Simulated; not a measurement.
Species: 1,1,1,2-tetrafluoroethane, C2H2F4, charge 0, multiplicity 1. SMILES: C(F)C(F)(F)F
Coordinates optimised at B3LYP-D3(BJ)/def2-TZVP:
```
C
F 1 1.3409
F 1 1.3409 2 107.85
F 1 1.3487 2 108.02 3 116.52
C 1 1.5187 2 111.94 3 -123.57
F 5 1.3760 1 109.64 2 60.62
H 5 1.0906 6 109.46 1 119.32
H 5 1.0906 7 110.59 6 -120.67
```


Property: enthalpy of formation at 298 K (from the atomisation energy, B3LYP-D3(BJ)/def2-TZVP harmonic zero-point and thermal terms from the program, and the atoms' enthalpies of formation in the G2/97 table; no spin-orbit terms, and no core term in the frozen-core levels), in kcal/mol. Correlated levels leave the core frozen unless marked. UHF or UKS for open shells. Spin-orbit coupling is left out. No relativistic terms. The coupled-cluster limit lacks core correlation, which all-electron functionals hold. CBS marks a two-point X^-3 extrapolation of the correlation energy; Hartree-Fock from the larger set.

```csv
level,program,enthalpy of formation at 298 K (kcal/mol)
HF/cc-pVDZ,unnamed code,35.3
SVWN5/def2-TZVPD,unnamed code,-377.1
r2SCAN-D4/def2-TZVPD,unnamed code + dftd4,-223.1
PBE0-D4/def2-TZVPD,unnamed code + dftd4,-221.7
```

What does CCSD(T)/CBS(aug-cc-pVTZ,aug-cc-pVQZ) give?

-219.5 kcal/mol
